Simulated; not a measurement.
**Nudged elastic band run: CH$_{8}$BP**

Input file:

```yaml
crystal:
  periodic: [false, false, false]
  atoms:
    - { symbol: B, position_ang: [0.025629, 0.10996, 0.386911] }
    - { symbol: C, position_ang: [0.086434, 0.451934, 1.90992] }
    - { symbol: H, position_ang: [-0.830611, 0.239212, 2.469823] }
    - { symbol: H, position_ang: [0.948552, 0.031457, 2.439208] }
    - { symbol: H, position_ang: [0.218202, 1.550306, 1.945847] }
    - { symbol: H, position_ang: [1.02979, -0.062357, -0.243783] }
    - { symbol: H, position_ang: [-1.015277, 0.110132, -0.206415] }
    - { symbol: P, position_ang: [-0.236945, -3.359683, 0.608766] }
    - { symbol: H, position_ang: [-0.660614, -2.667885, -0.560774] }
    - { symbol: H, position_ang: [1.007274, -2.669446, 0.674235] }
    - { symbol: H, position_ang: [-0.890933, -2.452329, 1.490963] }
basis:
  gaussian: { orbitals: "6-31G*" }
hamiltonian:
  xc: b3lyp
  dispersion: d4
neb:
  order_check: false
  images: 7
  f_tol: 0.05
  max_iterations: 60
  initial_path: linear
  final_atoms:
    - { symbol: B, position_ang: [0.20433237, -0.86442385, -0.45759352] }
    - { symbol: C, position_ang: [-0.2672112, 0.36666019, 2.78062567] }
    - { symbol: H, position_ang: [-0.85556678, 0.90484582, 3.52886339] }
    - { symbol: H, position_ang: [0.7848458, 0.35816937, 3.07964207] }
    - { symbol: H, position_ang: [-0.3657375, 0.86905572, 1.81341287] }
    - { symbol: H, position_ang: [1.2522323, -0.32524554, -0.27775635] }
    - { symbol: H, position_ang: [-0.75385781, -0.22627933, -0.76830359] }
    - { symbol: P, position_ang: [0.00679673, -2.67853338, -0.01995696] }
    - { symbol: H, position_ang: [-0.89476101, -3.17863225, -0.98855913] }
    - { symbol: H, position_ang: [1.20193258, -3.28346952, -0.47468647] }
    - { symbol: H, position_ang: [-0.6315045, -0.66084622, 2.69901302] }
```

Command:

```bash
$ dft run input.yaml --threads 1 --pin off --max-ram 2048MiB --backend cpu --events-out ev --progress --plain --runs-dir out
```

Output, in part (warnings, iteration lines, the closing report on the highest movable image, with atoms numbered from 0):

```
NEB end point (image 0): max|allowed force component| = 2.600e-2 eV/Å (the criterion of neb.relax_end_points is 1.000e-2)
NEB end point (image 8): max|allowed force component| = 1.621e-2 eV/Å (the criterion of neb.relax_end_points is 1.000e-2)
NEB iter   1: max|band force component| = 9.279e0 eV/Å  barrier→ = 7.7096 eV  barrier← = 8.0482 eV  Δτ_max = 0.2000 Å  (223 SCF iters)
NEB iter   2: max|band force component| = 3.773e0 eV/Å  barrier→ = 4.6001 eV  barrier← = 4.9387 eV  Δτ_max = 0.2000 Å  (189 SCF iters)
NEB iter   3: max|band force component| = 5.192e0 eV/Å  barrier→ = 2.7201 eV  barrier← = 3.0587 eV  Δτ_max = 0.1014 Å  (185 SCF iters)
NEB iter   4: max|band force component| = 2.435e0 eV/Å  barrier→ = 2.0548 eV  barrier← = 2.3935 eV  Δτ_max = 0.2000 Å  (183 SCF iters)
NEB iter   5: max|band force component| = 1.794e0 eV/Å  barrier→ = 1.3246 eV  barrier← = 1.6633 eV  Δτ_max = 0.2000 Å  (182 SCF iters)
NEB iter   6: max|band force component| = 2.496e0 eV/Å  barrier→ = 0.9898 eV  barrier← = 1.3284 eV  Δτ_max = 0.1020 Å  (179 SCF iters)
NEB iter   7: max|band force component| = 1.433e0 eV/Å  barrier→ = 0.9223 eV  barrier← = 1.2609 eV  Δτ_max = 0.0998 Å  (177 SCF iters)
NEB iter   8: max|band force component| = 1.181e0 eV/Å  barrier→ = 0.8202 eV  barrier← = 1.1589 eV  CI = image 3  Δτ_max = 0.2000 Å  (183 SCF iters)
NEB iter   9: max|band force component| = 9.629e-1 eV/Å  barrier→ = 1.1602 eV  barrier← = 1.4989 eV  CI = image 3  Δτ_max = 0.1938 Å  (183 SCF iters)
NEB iter  10: max|band force component| = 5.990e-1 eV/Å  barrier→ = 1.2137 eV  barrier← = 1.5523 eV  CI = image 3  Δτ_max = 0.0862 Å  (182 SCF iters)
NEB iter  11: max|band force component| = 1.750e-1 eV/Å  barrier→ = 1.1737 eV  barrier← = 1.5124 eV  CI = image 3  Δτ_max = 0.0770 Å  (183 SCF iters)
NEB iter  12: max|band force component| = 1.429e-1 eV/Å  barrier→ = 1.1698 eV  barrier← = 1.5085 eV  CI = image 3  Δτ_max = 0.0324 Å  (170 SCF iters)
NEB iter  13: max|band force component| = 1.740e-1 eV/Å  barrier→ = 1.1654 eV  barrier← = 1.5040 eV  CI = image 3  Δτ_max = 0.0162 Å  (168 SCF iters)
NEB iter  14: max|band force component| = 1.623e-1 eV/Å  barrier→ = 1.1650 eV  barrier← = 1.5036 eV  CI = image 3  Δτ_max = 0.0323 Å  (150 SCF iters)
NEB iter  15: max|band force component| = 1.366e-1 eV/Å  barrier→ = 1.1633 eV  barrier← = 1.5019 eV  CI = image 3  Δτ_max = 0.0645 Å  (164 SCF iters)
NEB iter  16: max|band force component| = 8.572e-2 eV/Å  barrier→ = 1.1599 eV  barrier← = 1.4985 eV  CI = image 3  Δτ_max = 0.1286 Å  (174 SCF iters)
NEB iter  17: max|band force component| = 4.559e-2 eV/Å  barrier→ = 1.1557 eV  barrier← = 1.4944 eV  CI = image 3  Δτ_max = 0.0000 Å  (347 SCF iters)
Total energy: -11130.90684033 eV, -409.0532815826 hartree
Atom 0 at    -0.090730    -0.422719     0.455907 Å, force    -0.008721     0.006658     0.004783 eV/Å
Atom 1 at    -0.125527     0.087782     2.145344 Å, force    -0.008158     0.010175    -0.004923 eV/Å
Atom 2 at    -1.022177    -0.147812     2.726626 Å, force    -0.001469    -0.002352    -0.002491 eV/Å
Atom 3 at     0.767550    -0.153612     2.727817 Å, force     0.000115    -0.005484     0.002388 eV/Å
Atom 4 at    -0.127290     1.162192     1.944761 Å, force     0.005560     0.001085     0.002776 eV/Å
Atom 5 at     0.978655    -0.145001     0.014817 Å, force    -0.007655     0.009279    -0.003754 eV/Å
Atom 6 at    -1.123794    -0.079405    -0.032762 Å, force     0.005313     0.004778    -0.003258 eV/Å
Atom 7 at    -0.283091    -2.595205     0.258109 Å, force    -0.020979    -0.006882     0.000883 eV/Å
Atom 8 at    -0.210482    -2.329365    -1.134155 Å, force     0.007902    -0.004766    -0.000700 eV/Å
Atom 9 at     1.106213    -2.885150     0.375995 Å, force     0.005503    -0.001574     0.001626 eV/Å
Atom 10 at    -0.187826    -1.210404     1.432242 Å, force     0.022590    -0.010916     0.002670 eV/Å
Dipole moment:     0.117418     0.080223     0.235831 e Å
```

It converged. Another band between the same ends (7 images) ends at a top of the same energy, where a vibrational analysis finds 1 clearly imaginary mode. The orbitals stay closed-shell, which can raise the energy where a bond breaks towards radicals; this wasn't checked here.

Final band (atoms are numbered from 1 in the order of the input):

```csv
image,path coordinate (Å),energy (kJ/mol),B1–C2 (Å),P8–H11 (Å),B1–P8 (Å)
0,0.00,0.0,1.56,1.42,3.49
1,0.81,0.7,1.56,1.43,3.38
2,1.63,19.5,1.58,1.45,2.79
3,2.44,111.5,1.77,1.82,2.19
4,3.12,30.5,2.24,2.28,1.97
5,3.81,-2.8,2.68,2.56,1.93
6,4.50,-21.8,3.01,2.80,1.90
7,5.19,-31.4,3.34,3.13,1.88
8,5.87,-32.7,3.50,3.45,1.88
```

The run took 5.4 min on 1 thread of Arm Neoverse V1, with other jobs on the host, peak memory 0.13 GiB.
